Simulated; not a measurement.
Job for the program: R-PBE0/def2-TZVPPD on CH4O (SMILES CO) with ghost functions, monomers drawn apart or pushed together. Files ending in .json are basis or fitting sets from the Basis Set Exchange.

Input:
```yaml
crystal:
  periodic: [false, false, false]
  atoms:
    - {symbol: C, position_ang: [-0.07290540, 0.01261968, 5.12559038]}
    - {symbol: O, position_ang: [0.14774584, -0.90525892, 4.06097556]}
    - {symbol: H, position_ang: [-1.01603390, -0.18363538, 5.64576289]}
    - {symbol: H, position_ang: [-0.12390029, 1.00219581, 4.67549054]}
    - {symbol: H, position_ang: [0.74612146, -0.00052113, 5.85191928]}
    - {symbol: H, position_ang: [0.18707477, -1.79980845, 4.41232813]}
basis:
  gaussian:
    orbitals: def2-TZVPPD.json
    ghost_atoms:
      - {symbol: O, position_ang: [0.09206067, -1.04048031, -0.02434827]}
      - {symbol: C, position_ang: [-0.03155531, 0.03655820, 0.38639047]}
      - {symbol: O, position_ang: [-0.15904639, 1.13147955, 0.74846678]}
hamiltonian:
  xc: {name: PBE0}
scf: {lower_state_search: off}
```

The log:

```
WARN dft: RAYON_NUM_THREADS=1 ignored (pool sized by the plan → 1); use --threads N
Functional definition: PBE0
these checks for a lower state are left out or cut short: stability, starts, cluster_reference, orbital_swaps, neighbouring_geometries, increment
integrals: 0.15 GiB planned
1114 factors; their error is unknown
mean field: 1.31 GiB planned
mean field evaluation 1: about -3142.3333 eV, gradient 4.8e1 eV
mean field evaluation 2: about -3138.2712 eV, gradient 6.8e1 eV
mean field evaluation 4: about -3146.7557 eV, gradient 2.5e0 eV
mean field evaluation 8: about -3146.7632 eV, gradient 3.3e-2 eV
mean field -3146.76315218 eV, -115.6414128899 hartree, gradient 3.6e-6 eV, S^2 0.000000; 0 other end points of the search recorded, 0 dependent functions left out
reference -3146.76318249 eV, -115.6414140040 hartree; 9, 9 occupied and 253, 253 virtual orbitals, 1114 factors
Total energy: -3146.76318249 eV, -115.6414140040 hartree
Checks for a lower state left out: stability, starts, cluster_reference, orbital_swaps, neighbouring_geometries, increment
```

Self-consistency was reached.

Cost: about 2.8 core-seconds (a rough figure).
